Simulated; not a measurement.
**Nudged elastic band run: AlH$_{4}$OSi**

Input:

```yaml
crystal:
  periodic: [false, false, false]
  atoms:
    - { symbol: O, position_ang: [-1.721698, -1.872259, 0.372281] }
    - { symbol: Al, position_ang: [-0.204232, -1.118165, 0.652174] }
    - { symbol: Si, position_ang: [0.228166, 0.842117, -0.46151] }
    - { symbol: H, position_ang: [0.699582, -1.8256, 1.619478] }
    - { symbol: H, position_ang: [-0.473558, 0.948863, -1.72239] }
    - { symbol: H, position_ang: [-0.159696, 2.005697, 0.307973] }
    - { symbol: H, position_ang: [1.631435, 1.019348, -0.768016] }
magnetization:
  spin_polarized: true
  initial_magnetization: 1
basis:
  gaussian: { orbitals: STO-3G }
hamiltonian:
  xc: b3lyp
  dispersion: d4
neb:
  order_check: false
  images: 7
  f_tol: 0.05
  max_iterations: 60
  final_atoms:
    - { symbol: O, position_ang: [-1.73467681, -0.38969996, 0.7540247] }
    - { symbol: Al, position_ang: [-0.03530732, -0.38107121, 0.60961658] }
    - { symbol: Si, position_ang: [0.82621039, 1.09793473, -0.88217472] }
    - { symbol: H, position_ang: [0.75782434, -1.26687062, 1.53231139] }
    - { symbol: H, position_ang: [0.01551382, 1.30884106, -2.07087152] }
    - { symbol: H, position_ang: [-1.96231255, -1.09510558, 1.45923294] }
    - { symbol: H, position_ang: [2.13274712, 0.72597258, -1.40214937] }
  initial_path:
    images:
      - { positions_ang: [[-1.721698, -1.872259, 0.372281], [-0.204232, -1.118165, 0.652174], [0.228166, 0.842117, -0.46151], [0.699582, -1.8256, 1.619478], [-0.473558, 0.948863, -1.72239], [-0.159696, 2.005697, 0.307973], [1.631435, 1.019348, -0.768016]] }
      - { positions_ang: [[-1.75253788, -1.75033466, 0.36250212], [-0.24418264, -1.09421784, 0.67097743], [0.25939175, 0.87846897, -0.51297229], [0.75981723, -1.67895125, 1.60068424], [-0.44490448, 0.95079805, -1.77731883], [-0.25261871, 1.69945185, 0.45842448], [1.67503373, 0.99478588, -0.80230715]] }
      - { positions_ang: [[-1.78337776, -1.62841033, 0.35272323], [-0.28413329, -1.07027068, 0.68978086], [0.2906175, 0.91482094, -0.56443458], [0.82005245, -1.5323025, 1.58189049], [-0.41625096, 0.9527331, -1.83224766], [-0.34554141, 1.39320669, 0.60887596], [1.71863246, 0.97022377, -0.8365983]] }
      - { positions_ang: [[-1.81421765, -1.50648599, 0.34294435], [-0.32408393, -1.04632351, 0.70858429], [0.32184326, 0.95117291, -0.61589687], [0.88028768, -1.38565374, 1.56309673], [-0.38759744, 0.95466815, -1.88717649], [-0.43846412, 1.08696154, 0.75932744], [1.7622312, 0.94566165, -0.87088945]] }
      - { positions_ang: [[-1.84505753, -1.38456165, 0.33316546], [-0.36403457, -1.02237635, 0.72738772], [0.35306901, 0.98752489, -0.66735916], [0.9405229, -1.23900499, 1.54430297], [-0.35894392, 0.95660319, -1.94210532], [-0.53138682, 0.78071638, 0.90977892], [1.80582993, 0.92109953, -0.9051806]] }
      - { positions_ang: [[-1.81746235, -1.13584623, 0.43838027], [-0.28185276, -0.86205006, 0.69794494], [0.47135435, 1.01512735, -0.72106305], [0.89484826, -1.2459714, 1.54130508], [-0.26532949, 1.04466266, -1.97429687], [-0.88911825, 0.31176089, 1.04714242], [1.88755923, 0.8723178, -1.02942279]] }
      - { positions_ang: [[-1.78986717, -0.88713081, 0.54359508], [-0.19967095, -0.70172378, 0.66850215], [0.5896397, 1.04272981, -0.77476694], [0.84917362, -1.25293781, 1.53830718], [-0.17171505, 1.13272213, -2.00648842], [-1.24684968, -0.1571946, 1.18450593], [1.96928853, 0.82353606, -1.15366498]] }
      - { positions_ang: [[-1.76227199, -0.63841538, 0.64880989], [-0.11748913, -0.54139749, 0.63905936], [0.70792504, 1.07033227, -0.82847083], [0.80349898, -1.25990421, 1.53530929], [-0.07810061, 1.22078159, -2.03867997], [-1.60458112, -0.62615009, 1.32186943], [2.05101783, 0.77475432, -1.27790718]] }
      - { positions_ang: [[-1.73467681, -0.38969996, 0.7540247], [-0.03530732, -0.38107121, 0.60961658], [0.82621039, 1.09793473, -0.88217472], [0.75782434, -1.26687062, 1.53231139], [0.01551382, 1.30884106, -2.07087152], [-1.96231255, -1.09510558, 1.45923294], [2.13274712, 0.72597258, -1.40214937]] }
```

Run as:

```bash
$ dft run input.yaml --threads 1 --pin off --max-ram 2048MiB --backend cpu --events-out ev --progress --plain --runs-dir out
```

Output, in part (warnings, iteration lines):

```
NEB end point (image 0): max|allowed force component| = 2.764e-3 eV/Å (the criterion of neb.relax_end_points is 1.000e-2)
NEB end point (image 8): max|allowed force component| = 1.184e-2 eV/Å (the criterion of neb.relax_end_points is 1.000e-2)
NEB iter   1: max|band force component| = 5.057e1 eV/Å  barrier→ = 7.4871 eV  barrier← = 7.1131 eV  Δτ_max = 0.2000 Å  (455 SCF iters)
NEB iter   2: max|band force component| = 6.145e0 eV/Å  barrier→ = 4.6061 eV  barrier← = 4.2321 eV  Δτ_max = 0.2000 Å  (320 SCF iters)
NEB iter   3: max|band force component| = 2.811e0 eV/Å  barrier→ = 4.0191 eV  barrier← = 3.6451 eV  Δτ_max = 0.1993 Å  (287 SCF iters)
NEB iter   4: max|band force component| = 2.893e0 eV/Å  barrier→ = 3.5475 eV  barrier← = 3.1735 eV  Δτ_max = 0.1980 Å  (312 SCF iters)
NEB iter   5: max|band force component| = 2.850e0 eV/Å  barrier→ = 3.2118 eV  barrier← = 2.8378 eV  Δτ_max = 0.1973 Å  (284 SCF iters)
NEB iter   6: max|band force component| = 2.350e0 eV/Å  barrier→ = 3.2219 eV  barrier← = 2.8480 eV  Δτ_max = 0.1988 Å  (379 SCF iters)
NEB iter   7: max|band force component| = 3.995e0 eV/Å  barrier→ = 3.7200 eV  barrier← = 3.3460 eV  Δτ_max = 0.1000 Å  (303 SCF iters)
NEB iter   8: max|band force component| = 1.316e0 eV/Å  barrier→ = 3.8436 eV  barrier← = 3.4696 eV  Δτ_max = 0.1991 Å  (307 SCF iters)
NEB iter   9: max|band force component| = 1.140e0 eV/Å  barrier→ = 3.8940 eV  barrier← = 3.5200 eV  Δτ_max = 0.2000 Å  (389 SCF iters)
NEB iter  10: max|band force component| = 1.163e0 eV/Å  barrier→ = 3.8378 eV  barrier← = 3.4638 eV  Δτ_max = 0.1005 Å  (304 SCF iters)
NEB iter  11: max|band force component| = 1.220e0 eV/Å  barrier→ = 3.7168 eV  barrier← = 3.3428 eV  Δτ_max = 0.1007 Å  (313 SCF iters)
NEB iter  12: max|band force component| = 1.389e0 eV/Å  barrier→ = 3.5056 eV  barrier← = 3.1316 eV  Δτ_max = 0.1008 Å  (254 SCF iters)
NEB iter  13: max|band force component| = 1.731e0 eV/Å  barrier→ = 3.3489 eV  barrier← = 2.9749 eV  Δτ_max = 0.1010 Å  (291 SCF iters)
NEB iter  14: max|band force component| = 1.756e0 eV/Å  barrier→ = 3.1200 eV  barrier← = 2.7460 eV  Δτ_max = 0.1005 Å  (267 SCF iters)
NEB iter  15: max|band force component| = 1.355e0 eV/Å  barrier→ = 2.7952 eV  barrier← = 2.4212 eV  Δτ_max = 0.1002 Å  (296 SCF iters)
NEB iter  16: max|band force component| = 1.466e0 eV/Å  barrier→ = 2.8294 eV  barrier← = 2.4554 eV  Δτ_max = 0.1000 Å  (251 SCF iters)
NEB iter  17: max|band force component| = 1.070e0 eV/Å  barrier→ = 2.8689 eV  barrier← = 2.4949 eV  Δτ_max = 0.1999 Å  (261 SCF iters)
NEB iter  18: max|band force component| = 8.370e-1 eV/Å  barrier→ = 2.9157 eV  barrier← = 2.5417 eV  Δτ_max = 0.2000 Å  (296 SCF iters)
NEB iter  19: max|band force component| = 1.440e0 eV/Å  barrier→ = 2.9251 eV  barrier← = 2.5511 eV  Δτ_max = 0.2000 Å  (280 SCF iters)
NEB iter  20: max|band force component| = 8.985e-1 eV/Å  barrier→ = 2.7461 eV  barrier← = 2.3722 eV  Δτ_max = 0.2000 Å  (261 SCF iters)
NEB iter  21: max|band force component| = 2.669e0 eV/Å  barrier→ = 2.6899 eV  barrier← = 2.3160 eV  Δτ_max = 0.1008 Å  (235 SCF iters)
NEB iter  22: max|band force component| = 1.757e0 eV/Å  barrier→ = 2.7007 eV  barrier← = 2.3267 eV  Δτ_max = 0.0997 Å  (263 SCF iters)
NEB iter  23: max|band force component| = 9.441e-1 eV/Å  barrier→ = 2.6986 eV  barrier← = 2.3246 eV  Δτ_max = 0.2000 Å  (219 SCF iters)
NEB iter  24: max|band force component| = 7.500e-1 eV/Å  barrier→ = 2.7105 eV  barrier← = 2.3365 eV  Δτ_max = 0.2000 Å  (225 SCF iters)
NEB iter  25: max|band force component| = 5.800e-1 eV/Å  barrier→ = 2.7279 eV  barrier← = 2.3539 eV  Δτ_max = 0.2000 Å  (252 SCF iters)
NEB iter  26: max|band force component| = 8.342e-1 eV/Å  barrier→ = 2.7552 eV  barrier← = 2.3812 eV  Δτ_max = 0.0998 Å  (259 SCF iters)
NEB iter  27: max|band force component| = 7.677e-1 eV/Å  barrier→ = 2.7703 eV  barrier← = 2.3963 eV  Δτ_max = 0.1008 Å  (233 SCF iters)
NEB iter  28: max|band force component| = 1.159e0 eV/Å  barrier→ = 2.7778 eV  barrier← = 2.4039 eV  Δτ_max = 0.0503 Å  (267 SCF iters)
NEB iter  29: max|band force component| = 9.559e-1 eV/Å  barrier→ = 2.7675 eV  barrier← = 2.3935 eV  Δτ_max = 0.1061 Å  (247 SCF iters)
NEB iter  30: max|band force component| = 1.510e0 eV/Å  barrier→ = 2.7555 eV  barrier← = 2.3815 eV  Δτ_max = 0.0500 Å  (239 SCF iters)
NEB iter  31: max|band force component| = 5.472e-1 eV/Å  barrier→ = 2.7474 eV  barrier← = 2.3734 eV  Δτ_max = 0.1002 Å  (244 SCF iters)
NEB iter  32: max|band force component| = 5.027e-1 eV/Å  barrier→ = 2.7353 eV  barrier← = 2.3613 eV  Δτ_max = 0.1003 Å  (221 SCF iters)
NEB iter  33: max|band force component| = 4.590e-1 eV/Å  barrier→ = 2.7194 eV  barrier← = 2.3454 eV  CI = image 2  Δτ_max = 0.1003 Å  (219 SCF iters)
NEB iter  34: max|band force component| = 4.125e-1 eV/Å  barrier→ = 2.7403 eV  barrier← = 2.3663 eV  CI = image 2  Δτ_max = 0.1004 Å  (216 SCF iters)
NEB iter  35: max|band force component| = 4.140e-1 eV/Å  barrier→ = 2.7658 eV  barrier← = 2.3918 eV  CI = image 2  Δτ_max = 0.1019 Å  (216 SCF iters)
NEB iter  36: max|band force component| = 8.613e-1 eV/Å  barrier→ = 2.7838 eV  barrier← = 2.4098 eV  CI = image 2  Δτ_max = 0.0502 Å  (246 SCF iters)
NEB iter  37: max|band force component| = 4.867e-1 eV/Å  barrier→ = 2.7866 eV  barrier← = 2.4126 eV  CI = image 2  Δτ_max = 0.1007 Å  (230 SCF iters)
NEB iter  38: max|band force component| = 5.208e-1 eV/Å  barrier→ = 2.7707 eV  barrier← = 2.3967 eV  CI = image 2  Δτ_max = 0.0499 Å  (219 SCF iters)
NEB iter  39: max|band force component| = 4.359e-1 eV/Å  barrier→ = 2.7690 eV  barrier← = 2.3950 eV  CI = image 2  Δτ_max = 0.1036 Å  (237 SCF iters)
NEB iter  40: max|band force component| = 2.357e0 eV/Å  barrier→ = 2.8799 eV  barrier← = 2.5059 eV  CI = image 6  Δτ_max = 0.1030 Å  (222 SCF iters)
NEB iter  41: max|band force component| = 2.247e0 eV/Å  barrier→ = 3.1174 eV  barrier← = 2.7434 eV  CI = image 6  Δτ_max = 0.2000 Å  (218 SCF iters)
NEB iter  42: max|band force component| = 3.346e0 eV/Å  barrier→ = 3.1168 eV  barrier← = 2.7428 eV  CI = image 6  Δτ_max = 0.1963 Å  (219 SCF iters)
NEB iter  43: max|band force component| = 3.286e0 eV/Å  barrier→ = 2.8727 eV  barrier← = 2.4987 eV  CI = image 2  Δτ_max = 0.2000 Å  (248 SCF iters)
NEB iter  44: max|band force component| = 2.767e0 eV/Å  barrier→ = 2.7942 eV  barrier← = 2.4202 eV  CI = image 2  Δτ_max = 0.2000 Å  (212 SCF iters)
NEB iter  45: max|band force component| = 1.729e0 eV/Å  barrier→ = 2.7294 eV  barrier← = 2.3554 eV  CI = image 2  Δτ_max = 0.1001 Å  (209 SCF iters)
NEB iter  46: max|band force component| = 1.468e0 eV/Å  barrier→ = 2.7513 eV  barrier← = 2.3773 eV  CI = image 2  Δτ_max = 0.1002 Å  (210 SCF iters)
NEB iter  47: max|band force component| = 2.092e0 eV/Å  barrier→ = 2.7285 eV  barrier← = 2.3545 eV  CI = image 2  Δτ_max = 0.0999 Å  (205 SCF iters)
NEB iter  48: max|band force component| = 1.821e0 eV/Å  barrier→ = 2.7110 eV  barrier← = 2.3370 eV  CI = image 2  Δτ_max = 0.2000 Å  (202 SCF iters)
NEB iter  49: max|band force component| = 6.813e-1 eV/Å  barrier→ = 2.6855 eV  barrier← = 2.3115 eV  CI = image 2  Δτ_max = 0.2000 Å  (212 SCF iters)
NEB iter  50: max|band force component| = 3.716e0 eV/Å  barrier→ = 2.7514 eV  barrier← = 2.3774 eV  CI = image 6  Δτ_max = 0.1020 Å  (210 SCF iters)
NEB iter  51: max|band force component| = 3.806e0 eV/Å  barrier→ = 2.8843 eV  barrier← = 2.5103 eV  CI = image 6  Δτ_max = 0.2000 Å  (210 SCF iters)
NEB iter  52: max|band force component| = 3.777e0 eV/Å  barrier→ = 3.1400 eV  barrier← = 2.7660 eV  CI = image 6  Δτ_max = 0.1978 Å  (222 SCF iters)
NEB iter  53: max|band force component| = 3.465e0 eV/Å  barrier→ = 3.2045 eV  barrier← = 2.8305 eV  CI = image 6  Δτ_max = 0.1987 Å  (212 SCF iters)
NEB iter  54: max|band force component| = 2.850e0 eV/Å  barrier→ = 3.5158 eV  barrier← = 3.1419 eV  CI = image 6  Δτ_max = 0.2000 Å  (227 SCF iters)
NEB iter  55: max|band force component| = 2.816e0 eV/Å  barrier→ = 3.6270 eV  barrier← = 3.2530 eV  CI = image 6  Δτ_max = 0.2000 Å  (259 SCF iters)
NEB iter  56: max|band force component| = 2.765e0 eV/Å  barrier→ = 3.3880 eV  barrier← = 3.0140 eV  CI = image 6  Δτ_max = 0.1981 Å  (290 SCF iters)
NEB iter  57: max|band force component| = 2.730e0 eV/Å  barrier→ = 3.3195 eV  barrier← = 2.9455 eV  CI = image 6  Δτ_max = 0.2000 Å  (265 SCF iters)
NEB iter  58: max|band force component| = 2.737e0 eV/Å  barrier→ = 3.3631 eV  barrier← = 2.9891 eV  CI = image 6  Δτ_max = 0.2000 Å  (228 SCF iters)
NEB iter  59: max|band force component| = 2.693e0 eV/Å  barrier→ = 3.3532 eV  barrier← = 2.9792 eV  CI = image 6  Δτ_max = 0.2000 Å  (245 SCF iters)
NEB iter  60: max|band force component| = 2.590e0 eV/Å  barrier→ = 3.3721 eV  barrier← = 2.9981 eV  CI = image 6  Δτ_max = 0.2000 Å  (244 SCF iters)
Error: NEB band did not converge after 60 iterations: max|band force component| = 2.59e0 eV/Å (threshold 5.0e-2); raise `neb.max_iterations` in a new run, which can start from the last band evaluated (`neb.initial_path`, with `crystal.atoms` and `neb.final_atoms` set to its first and last images), …
```

The run ended unconverged. The band didn't meet its force threshold, so its energies are provisional: the largest band force was still 2.59 eV/Å, and over the last iterations the top moved between 3.35 and 3.37 eV. Neighbouring images lie up to 3.0 Å apart, so the band is torn or far too coarse. Inner images lie below an end point, which means an intermediate or an end that isn't the lowest structure nearby. Limits of this set-up: minimal basis.

Final band (atoms are numbered from 1 in the order of the input):

| image | path coordinate (Å) | energy (kJ/mol) | Si3–H6 (Å) | O1–H6 (Å) |
| --- | --- | --- | --- | --- |
| 0 | 0.00 | 0.0 | 1.45 | 4.18 |
| 1 | 2.16 | 251.8 | 2.80 | 2.69 |
| 2 | 4.32 | 103.0 | 3.47 | 2.70 |
| 3 | 6.94 | -22.9 | 4.24 | 2.73 |
| 4 | 9.67 | -25.7 | 3.41 | 2.85 |
| 5 | 12.70 | -5.4 | 4.44 | 2.83 |
| 6 | 15.64 | 325.4 | 2.57 | 1.13 |
| 7 | 17.76 | 141.7 | 2.44 | 1.02 |
| 8 | 19.92 | 36.1 | 4.25 | 1.02 |

The run took 10 min on 1 CPU thread of a shared host.
